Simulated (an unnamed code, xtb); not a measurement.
One start, two levels: C2F4 (intended: SMILES FC(F)=C(F)F), bond C4-F5 stretched by 1.4 A.

```xyz
6

F      0.9704    -0.5379     1.6784
C      0.1201    -0.5077     0.6191
F     -0.7834    -1.5095     0.4576
C      0.1720     0.4973    -0.2553
F     -1.5545     0.5587    -2.4061
F      1.0754     1.4991    -0.0937
```
Charge 0, spin multiplicity 1.

With GFN2-xTB as run in xtb the first stationary point (minimum) lies 485.0 kJ/mol below the start; the intended bonds are there; point group D2h.

Task: What does PBE0-D3(BJ)/def2-TZVP, restricted (unnamed code) give from the same start?

Result: The same connectivity: the first stationary point (minimum) lies 653.6 kJ/mol below the start; the intended bonds are there; point group D2h.
Distances (Å): F1–C2 1.310, C2–F3 1.310, C2–C4 1.320, C4–F5 1.310, C4–F6 1.310; angles (°): F1–C2–F3 113.3, F1–C2–C4 123.4, F3–C2–C4 123.4, C2–C4–F5 123.4, C2–C4–F6 123.4, F5–C4–F6 113.3.  Bonds are judged by distance (1.2 times the sum of covalent radii, 1.32 for bridging hydrogen, 1.5 where pieces are held stiffly; atoms across a flat four-ring of two O, N, S or halogen bridges, and doubly bridged s-block atoms, are not joined).
